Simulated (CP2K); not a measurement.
# BH2 (SMILES [BH2]): PM3

What is the vertical electron affinity of BH2 at PM3? 

Program for the calculation: CP2K 2026.2.

1 further run of the same task is left out (set aside as unsound or not needed).

### Step 1. The structure to begin with

BH2 has 3 atoms, charge 0, and is taken as a doublet. As SMILES, `[BH2]`. The shape is that of a PBE0-D4/def2-TZVP optimisation.

Bond lengths: B1–H2 1.191 Å, B1–H3 1.191 Å. Angles: H2–B1–H3 129.4°.

### Step 2. A single-point energy at PM3

File mol.inp:

```
&GLOBAL
  PROJECT_NAME mol
  RUN_TYPE ENERGY
  PRINT_LEVEL MEDIUM
&END GLOBAL
&FORCE_EVAL
  METHOD Quickstep
  &DFT
    MULTIPLICITY 2
    UKS T
    &QS
      METHOD PM3
      EPS_DEFAULT 1.0E-10
      &SE
        &COULOMB
          CUTOFF [angstrom] 50
          RC_RANGE [angstrom] 0
        &END COULOMB
        &EXCHANGE
          CUTOFF [angstrom] 50
          RC_RANGE [angstrom] 0
        &END EXCHANGE
      &END SE
    &END QS
    ! cluster boundary conditions
    &POISSON
      PERIODIC NONE
      POISSON_SOLVER ANALYTIC
    &END POISSON
    &SCF
      SCF_GUESS ATOMIC
      EPS_SCF 1.0E-07
      MAX_SCF 150
      ADDED_MOS 8
      &DIAGONALIZATION
        ALGORITHM STANDARD
      &END DIAGONALIZATION
      &MIXING
        METHOD DIRECT_P_MIXING
        ALPHA 0.4
      &END MIXING
    &END SCF
    ! extra output
    &PRINT
      &MOMENTS
        PERIODIC F
        REFERENCE COM
        MAX_MOMENT 1
      &END MOMENTS
      &MO ON
        ENERGIES T
        OCCUPATION_NUMBERS T
        NDIGITS 6
        &EACH
          QS_SCF 0
        &END EACH
        ADD_LAST NUMERIC
      &END MO
      &HIRSHFELD OFF
      &END HIRSHFELD
    &END PRINT
  &END DFT
  &SUBSYS
    &CELL
      ABC 16.8 17.9 16.7
      PERIODIC NONE
    &END CELL
    &COORD
      B      0.265070    -0.167660     0.129730
      H      0.292070     1.014920     0.270850
      H     -0.557150    -0.847260    -0.400590
    &END COORD
    &TOPOLOGY
      &CENTER_COORDINATES
      &END CENTER_COORDINATES
    &END TOPOLOGY
  &END SUBSYS
&END FORCE_EVAL
```

Launch:

```
$ OMP_NUM_THREADS=1 cp2k.psmp mol.inp > mol.out
```

Log:

```text
CP2K| version string:                                       CP2K version 2026.2
 CP2K| Input file name                                                   mol.inp

 GLOBAL| Basis set file name                                           BASIS_SET
 GLOBAL| Potential file name                                           POTENTIAL
 GLOBAL| Coordinate file name                                      __STD_INPUT__
 GLOBAL| Method name                                                        CP2K
 GLOBAL| Project name                                                        mol
 GLOBAL| Run type                                                         ENERGY
 GLOBAL| FFT library                                                       FFTW3
 GLOBAL| Diagonalization library                                       ScaLAPACK
 GLOBAL| Global print level                                               MEDIUM
 GLOBAL| Total number of message passing processes                             1
 GLOBAL| Number of threads for this process                                    1
 GLOBAL| CPU model name                     Intel(R) Xeon(R) Processor @ 2.70GHz

 CELL| Volume [angstrom^3]:                                          5022.024000
 CELL| Vector a [angstrom]:      16.800     0.000     0.000   |a| =    16.800000
 CELL| Vector b [angstrom]:       0.000    17.900     0.000   |b| =    17.900000
 CELL| Vector c [angstrom]:       0.000     0.000    16.700   |c| =    16.700000
 CELL| Angle (b,c), alpha [degree]:                                    90.000000
 CELL| Angle (a,c), beta  [degree]:                                    90.000000
 CELL| Angle (a,b), gamma [degree]:                                    90.000000
 CELL| Numerically orthorhombic:                                             YES
 CELL| Periodicity                                                          NONE

 GENERATE|  Preliminary Number of Bonds generated:                             0
 GENERATE|  Achieved consistency in connectivity generation.

                                   2008 - 2015

 SEMIEMPIRICAL|                             Coulomb Integral cutoff/taper values
 SEMIEMPIRICAL| Cutoff [a.u.]                                             94.486
 SEMIEMPIRICAL| Taper  [a.u.]                                             94.486
 SEMIEMPIRICAL| Range  [a.u.]                                              0.000

 SEMIEMPIRICAL|                            Exchange Integral cutoff/taper values
 SEMIEMPIRICAL| Cutoff [a.u.]                                             94.486
 SEMIEMPIRICAL| Taper  [a.u.]                                             94.486
 SEMIEMPIRICAL| Range  [a.u.]                                              0.000

 *** WARNING in qs_environment.F:2191 :: More ADDED_MOs requested for beta ***
 *** spin than available.                                                  ***

 *** WARNING in qs_environment.F:2210 :: More added MOs requested than     ***
 *** available. The full set of unoccupied MOs will be used. Use           ***
 *** 'ADDED_MOS -1' to always use all available MOs and to get rid of this ***
 *** warning.                                                              ***

 ATOMIC KIND INFORMATION

  1. Atomic kind: B                                     Number of atoms:       1

     Orbital Basis Set                                              Boron_STO-6G

       Number of orbital shell sets:                                           2
       Number of orbital shells:                                               2
       Number of primitive Cartesian functions:                               12
       Number of Cartesian basis functions:                                    4
       Number of spherical basis functions:                                    4
       Norm type:                                                              2

     AE Potential information for                                          Boron
       Gaussian exponent of the core charge distribution:               2.974420
       Electronic configuration (s p d ...):                       2   1   0   0

  2. Atomic kind: H                                     Number of atoms:       2

     Orbital Basis Set                                           Hydrogen_STO-6G

       Number of orbital shell sets:                                           1
       Number of orbital shells:                                               1
       Number of primitive Cartesian functions:                                6
       Number of Cartesian basis functions:                                    1
       Number of spherical basis functions:                                    1
       Norm type:                                                              2

     AE Potential information for                                       Hydrogen
       Gaussian exponent of the core charge distribution:              12.500000
       Electronic configuration (s p d ...):                       1   0   0   0

 MOLECULE KIND INFORMATION

 All atoms are their own molecule, skipping detailed information

 TOTAL NUMBERS AND MAXIMUM NUMBERS

  Total number of            - Atomic kinds:                                   2
                             - Atoms:                                          3
                             - Shell sets:                                     4
                             - Shells:                                         4
                             - Primitive Cartesian functions:                 24
                             - Cartesian basis functions:                      6
                             - Spherical basis functions:                      6

  Maximum angular momentum of the orbital basis functions:                     1

 MODULE QUICKSTEP: ATOMIC COORDINATES IN ANGSTROM

   Atom Kind Element         X             Y             Z       Z(eff)     Mass
      1    1 B     5      8.797610      8.698510      8.544600   3.0000  10.8110
      2    2 H     1      8.824610      9.881090      8.685720   1.0000   1.0079
      3    2 H     1      7.975390      8.018910      8.014280   1.0000   1.0079

 SCF PARAMETERS         Density guess:                                    ATOMIC
                        --------------------------------------------------------
                        max_scf:                                             150
                        max_scf_history:                                       0
                        max_diis:                                              4
                        --------------------------------------------------------
                        eps_scf:                                        1.00E-07
                        eps_scf_history:                                0.00E+00
                        eps_diis:                                       1.00E-01
                        eps_eigval:                                     1.00E-05
                        --------------------------------------------------------
                        level_shift [a.u.]:                             0.000000
                        added MOs                                         3    4
                        --------------------------------------------------------
                        Mixing method:                           DIRECT_P_MIXING
                        --------------------------------------------------------
                        No outer SCF

 PW_GRID| Information for grid number                                          1
 PW_GRID| Cutoff [a.u.]                                                      1.0
 PW_GRID| spherical cutoff:                                                   NO
 PW_GRID|   Bounds   1             -7       7                Points:          15
 PW_GRID|   Bounds   2             -7       7                Points:          15
 PW_GRID|   Bounds   3             -7       7                Points:          15
 PW_GRID| Volume element (a.u.^3)   10.04         Volume (a.u.^3)     33890.2982
 PW_GRID| Grid span                                                    FULLSPACE

 POISSON| Solver                                                        ANALYTIC
 POISSON| Periodicity                                                       NONE

 Extrapolation method: initial_guess

 Spin 1

 Number of electrons:                                                          3
 Number of occupied orbitals:                                                  3
 Number of molecular orbitals:                                                 6

 Spin 2

 Number of electrons:                                                          2
 Number of occupied orbitals:                                                  2
 Number of molecular orbitals:                                                 6

 Number of orbital functions:                                                  6
 Number of independent orbital functions:                                      6

 SCF WAVEFUNCTION OPTIMIZATION

  Step     Update method      Time    Convergence         Total energy    Change
  ------------------------------------------------------------------------------
     1 P_Mix/Diag. 0.40E+00    0.0     0.41579967        -2.0617215061 -2.06E+00
     2 P_Mix/Diag. 0.40E+00    0.0     0.25214203        -2.3769354437 -3.15E-01
     3 P_Mix/Diag. 0.40E+00    0.0     0.15283604        -2.6333268566 -2.56E-01
     4 P_Mix/Diag. 0.40E+00    0.0     0.09277220        -2.8129714259 -1.80E-01
     5 DIIS/Diag.  0.49E-02    0.0     0.07938032        -2.9307280834 -1.18E-01
     6 DIIS/Diag.  0.45E-02    0.0     0.01902250        -3.1241292410 -1.93E-01
     7 DIIS/Diag.  0.11E-01    0.0     0.05248190        -3.1229066327  1.22E-03
     8 DIIS/Diag.  0.70E-02    0.0     0.01691703        -3.1238601084 -9.53E-04
     9 DIIS/Diag.  0.69E-03    0.0     0.00252706        -3.1243834188 -5.23E-04
    10 DIIS/Diag.  0.99E-04    0.0     0.00044672        -3.1243902856 -6.87E-06
    11 DIIS/Diag.  0.98E-05    0.0     0.00002796        -3.1243904881 -2.03E-07
    12 DIIS/Diag.  0.23E-05    0.0     0.00000814        -3.1243904888 -6.78E-10
    13 DIIS/Diag.  0.67E-06    0.0     0.00000151        -3.1243904889 -1.08E-10
    14 DIIS/Diag.  0.27E-06    0.0     0.00000024        -3.1243904889 -4.65E-12
    15 DIIS/Diag.  0.21E-06    0.0     0.00000016        -3.1243904889 -3.80E-13
    16 DIIS/Diag.  0.18E-06    0.0     0.00000065        -3.1243904889 -1.89E-13
    17 DIIS/Diag.  0.31E-07    0.0     0.00000030        -3.1243904889 -3.70E-13
    18 DIIS/Diag.  0.91E-07    0.0     0.00000008        -3.1243904889  9.99E-14

  *** SCF run converged in    18 steps ***

  Core-core repulsion energy [eV]:                             59.57550998258240
  Core Hamiltonian energy [eV]:                              -114.00087454885848
  Two-electron integral energy [eV]:                          -61.18724869175630
  Electronic energy [eV]:                                    -144.59449889473663

  Total energy [eV]:                                          -85.01898891215424

  Atomic reference energy [eV]:                                88.65969623920225
  Heat of formation [kcal/mol]:                                83.95671210921054

 MO| ALPHA EIGENVALUES AND OCCUPATION NUMBERS
 MO|
 MO|  Index      Eigenvalue [a.u.]        Eigenvalue [eV]             Occupation
 MO|      1              -0.578835             -15.750899               1.000000
 MO|      2              -0.426035             -11.592993               1.000000
 MO|      3              -0.248956              -6.774431               1.000000
 MO|      4               0.045860               1.247916               0.000000
 MO|      5               0.127354               3.465485               0.000000
 MO|      6               0.172195               4.685654               0.000000
 MO| Sum:                                                               3.000000
 MO| E(Fermi):           -0.248956 a.u.         -6.774431 eV
 MO| Band gap:            0.294816 a.u.          8.022347 eV

 MO| BETA EIGENVALUES AND OCCUPATION NUMBERS
 MO|
 MO|  Index      Eigenvalue [a.u.]        Eigenvalue [eV]             Occupation
 MO|      1              -0.563535             -15.334559               1.000000
 MO|      2              -0.439341             -11.955087               1.000000
 MO|      3              -0.061499              -1.673482               0.000000
 MO|      4               0.017283               0.470292               0.000000
 MO|      5               0.110900               3.017754               0.000000
 MO|      6               0.186694               5.080203               0.000000
 MO| Sum:                                                               2.000000
 MO| E(Fermi):           -0.439341 a.u.        -11.955087 eV
 MO| Band gap:            0.377842 a.u.         10.281604 eV

 POPULATION ANALYSIS

 # Atom  Element  Kind  Atomic population (alpha,beta)   Net charge  Spin moment
      1     B        1           1.837813     0.891174     0.271013     0.946639
      2     H        2           0.581094     0.554413    -0.135506     0.026681
      3     H        2           0.581094     0.554413    -0.135506     0.026681
 # Total charge and spin         3.000000     2.000000    -0.000000

 SE_DIPOLE| Dipole type                                             non-periodic
 SE_DIPOLE| Moment [a.u.]          -0.40473276       0.25599542      -0.19808602
 SE_DIPOLE| Moment [Debye]         -1.02872796       0.65067540      -0.50348441
 SE_DIPOLE| Derivative [a.u.]       0.00000000       0.00000000       0.00000000

 ENERGY| Total FORCE_EVAL ( QS ) energy [hartree]             -3.124390488933910

 MEMORY| Estimated peak process memory [MiB]                                 187

 -------------------------------------------------------------------------------
 ----                             MULTIGRID INFO                            ----
 -------------------------------------------------------------------------------
 total grid count     :           342              cutoff [a.u.]            1.00

 -------------------------------------------------------------------------------
 -                                                                             -
 -                                T I M I N G                                  -
 -                                                                             -
 -------------------------------------------------------------------------------
 SUBROUTINE                       CALLS  ASD         SELF TIME        TOTAL TIME
                                MAXIMUM       AVERAGE  MAXIMUM  AVERAGE  MAXIMUM
 CP2K                                 1  1.0    0.007    0.007    0.104    0.104
 qs_energies                          1  2.0    0.000    0.000    0.087    0.087
 scf_env_do_scf                       1  3.0    0.000    0.000    0.084    0.084
 scf_env_do_scf_inner_loop           18  4.0    0.002    0.002    0.084    0.084
 qs_scf_new_mos                      18  5.0    0.001    0.001    0.065    0.065
 calculate_dm_sparse                 36  6.0    0.000    0.000    0.040    0.040
 cp_dbcsr_plus_fm_fm_t               36  7.0    0.001    0.001    0.039    0.039
 dbcsr_multiply_generic              36  8.0    0.002    0.002    0.029    0.029
 make_m2s                            72  9.0    0.001    0.001    0.017    0.017
 qs_ks_update_qs_env                 18  5.0    0.000    0.000    0.014    0.014
 rebuild_ks_matrix                   18  6.0    0.000    0.000    0.013    0.013
 build_se_fock_matrix                18  7.0    0.000    0.000    0.013    0.013
 dbcsr_complete_redistribute        108  8.3    0.004    0.004    0.011    0.011
 build_fock_matrix_coulomb           18  8.0    0.001    0.001    0.011    0.011
 copy_dbcsr_to_fm                    36  6.0    0.001    0.001    0.011    0.011
 -------------------------------------------------------------------------------

 -------------------------------------------------------------------------------
```

Run time: 1.6 s. Hardware: 1 thread of Intel Xeon at 2.70GHz, shared host; peak memory 0.19 GiB.

(Part 1 of 2 ends here.)
